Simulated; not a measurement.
H₅PSi, SMILES [SiH3]P, a relaxed scan of one distance

Program: an electronic-structure code, Python API.

`relaxed_scan_h5psi.py`
```python
"""Relaxed scan of one distance in H5PSi."""

import dft as az
from ase import Atoms
import numpy as np


def main() -> None:
    atoms = Atoms(["Si", "P", "H", "H", "H", "H", "H"], positions=[
        [-0.64083, -0.36155, -0.39592],
        [1.06131, -0.00912, 1.00768],
        [-1.8255, -0.60294, 0.42634],
        [-0.29892, -1.54433, -1.18463],
        [-0.89051, 0.76891, -1.29366],
        [0.66468, 1.26024, 1.38712],
        [1.92976, 0.48879, 0.05306],
    ])
    h5psi = az.Crystal.molecule_from_ase(atoms)

    job = (
        h5psi.calculation()
        .basis(gaussian="def2-SVP")  # the orbital basis, by name
        .functional("PBE", dispersion="d3bj")
    )
    symbols = [site.symbol for site in h5psi.cartesian_sites]
    pairs = [(0, 1), (0, 2), (0, 3), (0, 4), (1, 5), (1, 6)]
    print("held (A)   E (eV)        ", "  ".join(f"{symbols[i]}{i}-{symbols[j]}{j}" for i, j in pairs))
    for length in [1.35, 1.46, 1.58, 1.76, 1.98]:
        r = job.relax(constraints=[az.DistanceConstraint((0, 4), at=length)], force_tolerance=0.02, max_steps=60).run(threads=1, backend="cpu").report
        xyz = np.array(r["positions_ang"])
        print(f"{length:6.2f} {r['free_energy_ev']:14.5f}  ", "  ".join(f"{np.linalg.norm(xyz[i] - xyz[j]):.3f}" for i, j in pairs))


if __name__ == "__main__":
    main()
```

```console
$ python relaxed_scan_h5psi.py
held (A)   E (eV)         Si0-P1  Si0-H2  Si0-H3  Si0-H4  P1-H5  P1-H6
DeckWarning: relax.constraints: the input's atoms, or those drawn, lie off the distances that are held; a relaxation that starts there is brought onto them ahead of its first SCF, by positions alone, an atom by 5.75e-2 Å at the most. With the symmetry detection on, the symmetry is detected on the input's atoms as so brought (as typed, where only the drawn atoms reach the distances), and notices that speak of the structure as typed mean those atoms
  1.35   -17233.27635   2.284  1.505  1.505  1.350  1.442  1.442
  1.46   -17233.51312   2.282  1.504  1.504  1.460  1.442  1.442
  1.58   -17233.49030   2.281  1.503  1.503  1.580  1.442  1.442
  1.76   -17233.16077   2.277  1.503  1.503  1.760  1.441  1.441
  1.98   -17232.56290   2.271  1.502  1.502  1.980  1.441  1.441
```
(Warnings from the package without file and line, repeats left out.)

What to keep in mind:
- Total energies depend on the basis set; only differences at equal settings carry meaning.
- The energies are electronic: no zero-point or thermal terms, and the basis set is short of its limit.
- Run time: 34 s on 1 thread of Arm Neoverse V1, with other jobs on the host, peak memory 0.18 GiB.
